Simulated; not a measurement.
Chalcopyrite AgAlSe₂, relaxed (plane waves) with several semilocal functionals. Each gives its own volume and its own bulk modulus:

```json
[
 {"level": "LDA", "V0 (Å³/atom)": "23.290", "bulk modulus (GPa)": "68.41", "ln V0": "3.1480", "ln B0": "4.2255"},
 {"level": "PBEsol", "V0 (Å³/atom)": "24.048", "bulk modulus (GPa)": "61.82", "ln V0": "3.1801", "ln B0": "4.1242"},
 {"level": "PBE", "V0 (Å³/atom)": "25.263", "bulk modulus (GPa)": "52.72", "ln V0": "3.2293", "ln B0": "3.9650"}
]
```

Task: Fit a straight line to ln B0 against ln V0. What does it predict for r²SCAN, whose volume is 24.615 Å³/atom?

Result: With x = ln V0 and y = ln B0: means 3.18580 and 4.10490; Σ(Δx Δy) = -0.01075, Σ(Δx²) = 0.003354, so the slope is -3.21. At x = 3.2034 the line gives y = 4.10490 + (-3.21) × (3.2034 − 3.18580) = 4.0484, or 57.31 GPa. The run with r²SCAN gives 58.89 GPa, +2.8 % from the line. The rows used scatter about it by up to 0.1 %, while the largest value lies 30 % above the smallest. For comparison, PBE's own equation of state has B′ = 4.8, the slope −d ln B/d ln V at a fixed functional; the two needn't agree, since functionals also differ at one volume.

The program's density-functional and Hartree–Fock values are scalar-relativistic unless marked +SOC, with PAW data made under PBE.

The program is a first-principles code.
